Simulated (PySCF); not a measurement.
Geometry (Å), atoms numbered from 1 in this order:
```xyz
11

C     2.929    0.124    0.006
C     1.619    0.274   -0.027
C     0.355    0.428   -0.059
C    -0.959    0.574   -0.092
C    -1.950   -0.541   -0.003
H     3.601    0.985   -0.064
H     3.386   -0.866    0.104
H    -1.361    1.591   -0.191
H    -1.456   -1.517    0.097
H    -2.621   -0.398    0.861
H    -2.592   -0.564   -0.900
```

All values are calculated (PySCF 2.14.0 with density-fitted response routines): PBE0/pcSseg-1 with gauge-including orbitals, PBE0-D3(BJ)/def2-SVP geometry. Gas phase, equivalent nuclei averaged, one conformer, non-relativistic.

Referencing at the same level of theory: ¹³C against TMS.

**Question.** Do the ¹³C shifts follow the atomic charges (in e)? Tabulate both.

**Answer.** 
```tsv
atoms	hybridisation	δ (ppm)	σ para (ppm)	Hirshfeld	IAO	Mulliken	ESP-fitted
C2	sp	186.0	-259	-0.04	-0.02	-0.15	+0.24
C3	sp	178.7	-248	-0.05	-0.06	+0.06	-0.34
C4	sp2	117.3	-195	-0.03	-0.14	-0.31	+0.11
C1	sp2	97.3	-178	-0.10	-0.33	-0.21	-0.58
C5	sp3	22.8	-87	-0.11	-0.41	-0.24	-0.33
```

Correlation coefficients of δ with charge over these carbons: Hirshfeld +0.77, IAO +0.95, Mulliken +0.61, ESP-fitted +0.45; with the paramagnetic shielding -1.00. With so few points, grouped by hybridisation, these coefficients are fragile. Charge is one influence among several: hybridisation and low-lying excitations act through the paramagnetic term.

Shifts are as computed. Against solution values, carbons near 30 ppm lie about +2 ppm off and those near 130 ppm about +5 ppm. Of 1211 compounds with measured shifts, 218 miss one by over three times the rms of a fit or turn the order of signals round; such compounds aren't used in these exercises.

The PBE0/pcSseg-1 NMR shielding run behind this (11 atoms in its input) needed 6.3 s of wall time on one thread (processor not recorded).
